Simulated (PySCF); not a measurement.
**C4H6O2 (vinyl acetate) at 6 levels**

Aim: a comparison of 6 runs (BLYP/def2-SVP, PBE/def2-SVP, TPSS/def2-SVP, r2SCAN/def2-SVP, revPBE/def2-SVP, CCSD(T)/def2-SVP) of C4H6O2 (vinyl acetate). The job is set up through a Python script.

The calculation is run with PySCF 2.14.0.

### 1 The structure to begin with

C4H6O2 has 12 atoms, charge 0, and is taken as a singlet. SMILES: `C=COC(C)=O`. Geometry: relaxed at PBE0-D4/def2-TZVP.

Bond lengths: C1–C2 1.321 Å, C2–O3 1.371 Å, O3–C4 1.359 Å, C4–C5 1.494 Å, C4–O6 1.197 Å, C1–H7 1.083 Å, C1–H8 1.081 Å, C2–H9 1.082 Å, C5–H10 1.092 Å, C5–H11 1.092 Å, C5–H12 1.087 Å. Some angles: C1–C2–O3 120.2°, C2–O3–C4 117.9°, O3–C4–C5 110.1°, O3–C4–O6 123.7°, C5–C4–O6 126.2°, C1–C2–H9 125.2°, O3–C2–H9 114.6°, C2–C1–H7 121.8°, C2–C1–H8 119.4°, C4–C5–H10 109.8°.

### 2 The energy at BLYP/def2-SVP (run 1)

input.py

```python
from pyscf import gto, dft

molecule = gto.Mole()
molecule.atom = '''
C       -0.556900      -2.470210      -0.102110
C       -0.484780      -1.276220       0.457490
O        0.039020      -0.217470      -0.239350
C        0.091640       0.989530       0.383580
C        0.688650       2.012290      -0.527130
O       -0.292210       1.177020       1.501360
H       -0.210230      -2.647980      -1.112260
H       -0.972180      -3.295580       0.458680
H       -0.813730      -1.036790       1.460560
H        0.091450       2.090070      -1.437670
H        1.692740       1.702560      -0.823080
H        0.726510       2.972770      -0.020090
'''
molecule.basis = 'def2-svp'
molecule.verbose = 3
molecule.spin = 0
molecule.max_memory = 1860
molecule.build()

mf = dft.RKS(molecule)
mf.xc = 'blyp'
mf.conv_tol = 1e-10
mf.grids.level = 5
mf.kernel()
if not mf.converged:
    mf = mf.newton().run(mf.mo_coeff, mf.mo_occ)

energy = mf.e_tot
print('E(%s) = %.9f' % ('BLYP', energy))
```

Started as:

```sh
OMP_NUM_THREADS=1 python input.py
```

Output:

```text
converged SCF energy = -306.143347414122
E(BLYP) = -306.143347414
```

Wall time 15 s (1 thread of AMD EPYC 9R45 (Zen 5), shared host); peak memory 0.62 GiB.

### 3 A single-point energy at PBE/def2-SVP (run 2)

job.py

```python
from pyscf import gto, dft

mol = gto.M(
    atom='''
C     -1.052388    -4.668020    -0.192960
C     -0.916101    -2.411706     0.864531
O      0.073737    -0.410959    -0.452306
C      0.173175     1.869941     0.724861
C      1.301360     3.802677    -0.996131
O     -0.552197     2.224245     2.837159
H     -0.397277    -5.003957    -2.101867
H     -1.837154    -6.227744     0.866780
H     -1.537727    -1.959249     2.760058
H      0.172815     3.949660    -2.716803
H      3.198815     3.217372    -1.555396
H      1.372905     5.617721    -0.037965
''',
    verbose=3,
    unit='bohr',
    max_memory=1860,
    basis='def2-svp',
)

myscf = dft.RKS(mol, xc='pbe')
myscf.conv_tol = 1e-10
myscf.grids.level = 5
myscf.kernel()
if not myscf.converged:
    myscf = myscf.newton().run(myscf.mo_coeff, myscf.mo_occ)

energy = myscf.e_tot
print('Final energy', energy)
```

Started as:

```sh
OMP_NUM_THREADS=1 python job.py
```

Output:

```text
converged SCF energy = -305.883552498995
Final energy -305.8835524989952
```

It took 15 s on 1 thread of AMD EPYC 9R45 (Zen 5), shared host; peak memory 0.62 GiB.

Runs 3 to 5 aren't shown in full; the table further down has their settings and results.

### 4 A single-point energy at CCSD(T)/def2-SVP (run 6)

calc.py

```python
# C=COC(C)=O
from pyscf import gto, scf, cc

mol = gto.M(
    atom='''
C       -0.556900      -2.470210      -0.102110
C       -0.484780      -1.276220       0.457490
O        0.039020      -0.217470      -0.239350
C        0.091640       0.989530       0.383580
C        0.688650       2.012290      -0.527130
O       -0.292210       1.177020       1.501360
H       -0.210230      -2.647980      -1.112260
H       -0.972180      -3.295580       0.458680
H       -0.813730      -1.036790       1.460560
H        0.091450       2.090070      -1.437670
H        1.692740       1.702560      -0.823080
H        0.726510       2.972770      -0.020090
''',
    max_memory=1860,
    basis='def2-svp',
    spin=0,
    verbose=4,
)

calc0 = scf.RHF(mol)
calc0.conv_tol = 1e-10
calc0.kernel()
if not calc0.converged:
    calc0 = calc0.newton().run(calc0.mo_coeff, calc0.mo_occ)

mycc = cc.CCSD(calc0, frozen=6)
mycc.kernel()
e_t = mycc.ccsd_t()
etot = mycc.e_tot + e_t
print('E = %.10f Eh' % etot)
```

Started as:

```sh
OMP_NUM_THREADS=1 python calc.py
```

Output:

```text
PySCF version 2.14.0

[... 70 lines left out ...]
converged SCF energy = -304.451179536725
[... 12 lines left out ...]
Init t2, MP2 energy = -305.343035106935  E_corr(MP2) -0.891855570209837
[... 14 lines left out ...]
CCSD converged
[... 2 lines left out ...]
E = -305.4189455862 Eh
```

It took 56 s on 1 thread of AMD EPYC 9R45 (Zen 5), shared host; peak memory 1.4 GiB.

### 5 The series

| run | level | integration grid | frozen core orbitals | energy (Eh) | dipole moment (D) of the reference | HOMO energy (eV) | LUMO energy (eV) | wall time |
| --- | --- | --- | --- | --- | --- | --- | --- | --- |
| 1 | BLYP/def2-SVP | 5 | – | -306.143347 | 1.59 | -5.86 | -1.08 | 15 s |
| 2 | PBE/def2-SVP | 5 | – | -305.883552 | 1.61 | -6.06 | -1.25 | 15 s |
| 3 | TPSS/def2-SVP | 5 | – | -306.294282 | 1.61 | -6.08 | -1.10 | 28 s |
| 4 | r2SCAN/def2-SVP | 5 | – | -306.072160 | 1.70 | -6.34 | -1.08 | 25 s |
| 5 | revPBE/def2-SVP | 5 | – | -306.156410 | 1.59 | -6.01 | -1.18 | 15 s |
| 6 | CCSD(T)/def2-SVP | – | 6 | -305.418946 | 1.86 | -9.93 | 4.10 | 56 s |

### 6 Summary of results

| quantity | value |
| --- | --- |
| run 6: total energy | -305.41895 Eh |
| run 6: dipole moment (Hartree–Fock density) | 1.86 D |
| run 6: HOMO energy (Hartree–Fock orbitals) | -9.93 eV |
| run 6: LUMO energy (Hartree–Fock orbitals) | 4.10 eV |
| run 6: HOMO–LUMO gap (Hartree–Fock orbitals) | 14.02 eV |
| run 6: correlation energy (6 core orbitals frozen) | -967.8 mEh |
| run 6: (T) correction | -31.17 mEh |
| run 6: T1 diagnostic | 0.014 |

Among the runs that give it from their own density at one geometry, the dipole moment runs from 1.59 D (BLYP/def2-SVP) to 1.70 D (r2SCAN/def2-SVP). Among the runs that give it from their own density at one geometry, the HOMO–LUMO gap runs from 4.78 eV (BLYP/def2-SVP) to 5.26 eV (r2SCAN/def2-SVP). Totals of different functionals can't be ranked against each other. All runs together took 2.6 min, the longest 56 s.
